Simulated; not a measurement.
For Se (R-3, No. 148), PBE-D3(BJ) (PAW) gives:

| Property | Value |
|---|---|
| equilibrium lattice constant a | 10.866 Å |
| c axis length | 4.432 Å |

**Question.** What does r²SCAN-D4 (plane waves, PAW) give for the same quantities?

**Answer.** 
- lattice constant a: 11.286 Å (increases by 3.9 %)
- lattice parameter c: 4.537 Å (goes up by 2.4 %)

Changes are worked out from the printed values.

Unless a cell is named, each level is at its own relaxed cell (PBE-D3(BJ) 25.17, r²SCAN-D4 27.81 Å³/atom).

The program's density-functional and Hartree–Fock values are scalar-relativistic unless marked +SOC, with PAW data made under PBE.
